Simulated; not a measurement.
Geometry (Å), basis def2-TZVPD:
```xyz
6

C     -0.00518    -0.10697     0.84075
C     -0.01360    -0.69855    -0.52113
C      0.01460     0.56938    -0.61931
H      0.91047    -0.08735     1.42564
H     -0.92298    -0.04704     1.41948
H      0.03761     1.55119    -1.04695
```

Output of a run of the program:

```
Functional definition: PBE-QIDH
integrals: 0.13 GiB planned
920 factors; integrals over basis functions are off by at most 1.0e-3 eV
mean field: 0.62 GiB planned
mean field evaluation 1: about -3144.4286 eV, gradient 2.1e1 eV
mean field evaluation 2: about -3144.4779 eV, gradient 2.1e1 eV
mean field evaluation 4: about -3146.6082 eV, gradient 1.8e0 eV
mean field evaluation 8: about -3146.6487 eV, gradient 4.7e-1 eV
mean field evaluation 16: about -3146.6638 eV, gradient 1.7e-2 eV
mean field evaluation 32: about -3146.6638 eV, gradient 3.7e-6 eV
mean field -3146.66379548 eV, -115.6377615985 hartree, gradient 3.7e-6 eV, S^2 0.785296; 0 other end points of the search recorded, 0 dependent functions left out
3 core orbitals not correlated
reference -3146.66380613 eV, -115.6377619901 hartree; 8, 7 occupied and 127, 128 virtual orbitals, 920 factors
second order -13.86258561 eV of doubles, -0.00000000 eV of singles
Total energy: -3151.28466800 eV, -115.8075755316 hartree
```

Question: Write an input that produces this run.

Answer: Several could match; the one computed here: 
Input:
```yaml
crystal:
  periodic: [false, false, false]
  atoms:
    - {symbol: C, position_ang: [-0.00517534, -0.10696577, 0.84074838]}
    - {symbol: C, position_ang: [-0.01360476, -0.69854769, -0.52112947]}
    - {symbol: C, position_ang: [0.01459619, 0.56938060, -0.61931483]}
    - {symbol: H, position_ang: [0.91046776, -0.08734705, 1.42564298]}
    - {symbol: H, position_ang: [-0.92297864, -0.04704489, 1.41948447]}
    - {symbol: H, position_ang: [0.03761437, 1.55118910, -1.04695191]}
basis:
  gaussian:
    orbitals: def2-TZVPD
hamiltonian:
  xc: {name: PBE-QIDH}
magnetization: {spin_polarized: true, initial_magnetization: 1}
correlation: {electrons: outside_noble_gas}
```
